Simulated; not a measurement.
Ligand exchange through a proton shuttle

Start structure (AlNH$_{8}$O, closed shell), relaxed at PBE0-D4/def2-TZVP:

Al1  (-0.326, -1.383, -0.220)
H2  (1.241, -1.195, 0.165)
H3  (-0.613, -2.208, -1.559)
H4  (-1.298, -1.577, 1.037)
H5  (-0.239, 1.141, -0.110)
N6  (-0.756, 0.531, -0.755)
H7  (1.518, 0.396, 0.863)
O8  (1.317, 1.338, 1.008)
H9  (-0.458, 0.750, -1.700)
H10  (-1.746, 0.737, -0.687)
H11  (1.360, 1.470, 1.958)
(Å)

The step: AlH₃ + H₂O + NH₃ → AlNH₄ ([NH2][AlH2]) + H₂O + H₂; bonds formed: H2–H7, H5–O8; dative contacts that become bonds: Al1–N6; bonds broken: Al1–H2, H5–N6, H7–O8. Computed with an electronic-structure code (basis: def2-TZVPP and def2-QZVPP); correlated methods freeze the cores. Extrapolation: Hartree–Fock as exp(−7.88 √X), correlation as X^−2.97. Energies below are by CCSD(T) at an estimated basis limit (MP2 extrapolated from triple and quadruple zeta, plus CCSD(T) − MP2 in triple zeta).

**Question.** What are the electronic barrier and the energy of the step, from the start structure to the end structure? (Judge from chemistry; the value comes from the calculation.)

**Answer.** By the calculation: Barrier 1.226 eV; step energy 0.607 eV (uphill); reverse barrier, their difference, 0.619 eV. Barrier and step energy count from the start structure, the reverse barrier from the end structure.

The saddle point: One imaginary mode of 1047i cm⁻¹.
| pair | start (Å) | saddle (Å) | end (Å) |
| --- | --- | --- | --- |
| Al1–N6 | 2.03 | 1.90 | 1.80 |
| H2–H7 | 1.76 | 0.95 | 0.76 |
| H5–O8 | 1.93 | 1.12 | 0.98 |
| Al1–H2 | 1.62 | 1.78 | 2.21 |
| H5–N6 | 1.03 | 1.42 | 1.95 |
| H7–O8 | 0.97 | 1.31 | 2.16 |

Zero-point energy (harmonic, PBE0-D4): ZPE is 2.291 eV at the start and 2.131 eV at the saddle, so the barrier goes from 1.226 to 1.067 eV.

The T1 diagnostic stays at or below 0.011.

The step is the kind of exchange with an N–H group that builds nitride films in atomic layer and chemical vapour deposition.

Labels in which every atom is bracketed show which atoms are joined, not bond orders.

For scale, one of the runs: CCSD(T)/def2-TZVPP, 216 basis functions, launched by `dft run in.yaml --threads 4 --pin off --events-out ev --progress --plain --max-ram 9574MiB`. Time: 24 s of wall clock on 4 CPU threads of an Intel Xeon Platinum 8375C; the host was shared. Peak host memory: 3.2 GiB.
